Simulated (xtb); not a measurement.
# GFN2-xTB run of SiPH3Cl (SMILES [PH][SiH2]Cl)

Aim: the vertical ionisation energy of SiPH3Cl at GFN2-xTB, from 2 runs. 

The results are computed with xtb 6.7.1.

### 1 The structure to begin with

SiPH3Cl has 6 atoms, charge 0, and is taken as a doublet. SMILES: `[PH][SiH2]Cl`. The shape is that of a GFN2-xTB optimisation. This is one conformer, not always the lowest.

Bond lengths: P1–Si2 2.228 Å, Si2–Cl3 2.029 Å, P1–H4 1.392 Å, Si2–H5 1.463 Å, Si2–H6 1.459 Å. Angles: P1–Si2–Cl3 110.6°, P1–Si2–H5 112.8°, P1–Si2–H6 108.5°, Cl3–Si2–H5 106.4°, Cl3–Si2–H6 107.9°, Si2–P1–H4 94.2°, H5–Si2–H6 110.6°.

### 2 Energy and one-electron properties at GFN2-xTB

File .CHRG:

```
0
```

File .UHF:

```
1
```

File xtb.inp:

```
$cube
   step=0.35
$write
   density=true
   spin density=true
$end
```

File input.xyz:

```xyz
6

P     -1.33973000    -1.16495000    -0.16513000
Si     0.47067000     0.05395000     0.28395000
Cl    -0.00475000     2.02337000     0.39991000
H     -1.62190000    -0.49418000    -1.35220000
H      1.50048000    -0.06121000    -0.74821000
H      0.99524000    -0.35697000     1.58168000
```

On the command line:

```console
$ xtb input.xyz --gfn 2 -I xtb.inp | tee run.log
```

Log:

```text
* xtb version 6.7.1
[...]
          :  # basis functions                  33          :
[...]
          :  # electrons                        19          :
[...]
          :  Hamiltonian                  GFN2-xTB          :
[...]
          :  net charge                          0          :
          :  unpaired electrons                  1          :
[...]
   *** convergence criteria satisfied after 15 iterations ***
[...]
         ::                     SUMMARY                     ::
         :::::::::::::::::::::::::::::::::::::::::::::::::::::
         :: total energy             -10.326830754253 Eh    ::
         :: gradient norm              0.000810414628 Eh/a0 ::
         :: HOMO-LUMO gap              3.988929436264 eV    ::
         ::.................................................::
         :: SCC energy               -10.369226874546 Eh    ::
         :: -> isotropic ES            0.018301025069 Eh    ::
         :: -> anisotropic ES         -0.001369841290 Eh    ::
         :: -> anisotropic XC          0.003148197462 Eh    ::
         :: -> dispersion             -0.004169171259 Eh    ::
         :: repulsion energy           0.042396120292 Eh    ::
         :: add. restraining           0.000000000000 Eh    ::
         :: total charge               0.000000000000 e     ::
         :::::::::::::::::::::::::::::::::::::::::::::::::::::
[...]
        10        1.0000           -0.3569063              -9.7119 (HOMO)
        11                         -0.2103158              -5.7230 (LUMO)
[...]
     #   Z          covCN         q      C6AA      α(0)
     1  15 P        1.909    -0.162   187.702    25.882
     2  14 Si       3.571     0.475    99.206    19.159
     3  17 Cl       0.806    -0.260   107.296    15.846
     4   1 H        0.977     0.069     2.088     2.258
     5   1 H        0.919    -0.057     4.269     3.231
     6   1 H        0.920    -0.066     4.501     3.318
[...]
     #   Z sym  total        # sym  WBO       # sym  WBO       # sym  WBO
 ---------------------------------------------------------------------------
     1  15 P    2.195 --     2 Si   1.075     4 H    0.967
     2  14 Si   3.923 --     3 Cl   1.078     1 P    1.075     6 H    0.875
                             5 H    0.869
     3  17 Cl   1.192 --     2 Si   1.078
     4   1 H    0.995 --     1 P    0.967
     5   1 H    0.997 --     2 Si   0.869
     6   1 H    0.996 --     2 Si   0.875
 ---------------------------------------------------------------------------
[...]
molecular dipole:
                 x           y           z       tot (Debye)
 q only:        0.337      -0.602      -0.184
   full:        0.409      -0.211      -0.254       1.336
molecular quadrupole (traceless):
[...]
          | TOTAL ENERGY              -10.326830754253 Eh   |
          | GRADIENT NORM               0.000810414628 Eh/α |
          | HOMO-LUMO GAP               3.988929436264 eV   |
           -------------------------------------------------
[...]
```

Standard error:

```text
normal termination of xtb
```

It took 0.29 s on 1 thread of Intel Xeon 6975P-C (Granite Rapids), shared host.

Atomic charges (e):

| atom | Mulliken |
| --- | --- |
| P1 | -0.162 |
| Si2 | +0.475 |
| Cl3 | -0.260 |
| H4 | +0.069 |
| H5 | -0.057 |
| H6 | -0.066 |

### 3 The singlet cation

File .CHRG:

```
1
```

File .UHF:

```
0
```

File input.inp:

```
$cube
   step=0.4
$write
   density=true
   spin density=true
$end
```

File mol.xyz:

```xyz
6

P     -1.33973    -1.16495    -0.16513
Si     0.47067     0.05395     0.28395
Cl    -0.00475     2.02337     0.39991
H     -1.62190    -0.49418    -1.35220
H      1.50048    -0.06121    -0.74821
H      0.99524    -0.35697     1.58168
```

On the command line:

```console
$ xtb --input input.inp --gfn 2 -- mol.xyz > mol.out
```

Log:

```text
* xtb version 6.7.1
[...]
          :  # basis functions                  33          :
[...]
          :  # electrons                        18          :
[...]
          :  Hamiltonian                  GFN2-xTB          :
[...]
          :  net charge                          1          :
          :  unpaired electrons                  0          :
[...]
   *** convergence criteria satisfied after 19 iterations ***
[...]
         ::                     SUMMARY                     ::
         :::::::::::::::::::::::::::::::::::::::::::::::::::::
         :: total energy              -9.857295992157 Eh    ::
         :: gradient norm              0.040220944515 Eh/a0 ::
         :: HOMO-LUMO gap              0.482279918398 eV    ::
         ::.................................................::
         :: SCC energy                -9.899692112449 Eh    ::
         :: -> isotropic ES            0.122993619631 Eh    ::
         :: -> anisotropic ES         -0.021230955143 Eh    ::
         :: -> anisotropic XC         -0.003879546228 Eh    ::
         :: -> dispersion             -0.003503597538 Eh    ::
         :: repulsion energy           0.042396120292 Eh    ::
         :: add. restraining           0.000000000000 Eh    ::
         :: total charge               1.000000000076 e     ::
         :::::::::::::::::::::::::::::::::::::::::::::::::::::
[...]
         9        1.9998           -0.5984143             -16.2837 (HOMO)
        10        0.0002           -0.5806908             -15.8014 (LUMO)
[...]
     #   Z          covCN         q      C6AA      α(0)
     1  15 P        1.909     0.435   159.339    23.847
     2  14 Si       3.571     0.462    99.521    19.189
     3  17 Cl       0.806    -0.102   102.210    15.466
     4   1 H        0.977     0.153     1.371     1.829
     5   1 H        0.919     0.034     2.536     2.491
     6   1 H        0.920     0.018     2.768     2.602
[...]
     #   Z sym  total        # sym  WBO       # sym  WBO       # sym  WBO
 ---------------------------------------------------------------------------
     1  15 P    2.235 --     2 Si   0.958     4 H    0.952     3 Cl   0.141
                             5 H    0.114
     2  14 Si   3.871 --     3 Cl   1.204     1 P    0.958     6 H    0.858
                             5 H    0.828
     3  17 Cl   1.411 --     2 Si   1.204     1 P    0.141
     4   1 H    0.977 --     1 P    0.952
     5   1 H    0.999 --     2 Si   0.828     1 P    0.114
     6   1 H    1.000 --     2 Si   0.858
 ---------------------------------------------------------------------------
[...]
molecular dipole:
                 x           y           z       tot (Debye)
 q only:       -1.028      -1.458      -0.349
   full:       -0.923      -0.437      -0.374       2.764
molecular quadrupole (traceless):
[...]
          | TOTAL ENERGY               -9.857295992157 Eh   |
          | GRADIENT NORM               0.040220944515 Eh/α |
          | HOMO-LUMO GAP               0.482279918398 eV   |
           -------------------------------------------------
[...]
```

Standard error:

```text
normal termination of xtb
```

It took 0.19 s on 1 thread of Intel Xeon 6975P-C (Granite Rapids), shared host.

Atomic charges (e):

| atom | Mulliken |
| --- | --- |
| P1 | +0.435 |
| Si2 | +0.462 |
| Cl3 | -0.102 |
| H4 | +0.153 |
| H5 | +0.034 |
| H6 | +0.018 |

### 4 Summary of results

Level: GFN2-xTB.

```
                                          quantity          value
                     doublet SiPH3Cl: total energy   -10.32683 Eh
                    doublet SiPH3Cl: dipole moment         1.34 D
      doublet SiPH3Cl: HOMO energy (partly filled)       -9.71 eV
                      doublet SiPH3Cl: LUMO energy       -5.72 eV
                doublet SiPH3Cl: dispersion energy  -10.95 kJ/mol
   doublet SiPH3Cl: mean polarisability (D4 model)     69.7 bohr³
                      singlet cation: total energy    -9.85730 Eh
                       singlet cation: HOMO energy      -16.28 eV
                       singlet cation: LUMO energy      -15.80 eV
                     singlet cation: HOMO–LUMO gap        0.48 eV
                 singlet cation: dispersion energy   -9.20 kJ/mol
    singlet cation: mean polarisability (D4 model)     65.4 bohr³
vertical ionisation energy (to the singlet cation)      12.777 eV
```

Removing an electron at fixed nuclei costs 12.78 eV (1233 kJ/mol). Only the singlet of the ionised species was computed; a triplet could lie lower. No empirical shift is applied, and without it xTB methods put this difference several eV too high. Mulliken charges (doublet SiPH3Cl) run from -0.26 on Cl3 to +0.47 on Si2. Mulliken charges (singlet cation) run from -0.10 on Cl3 to +0.46 on Si2.
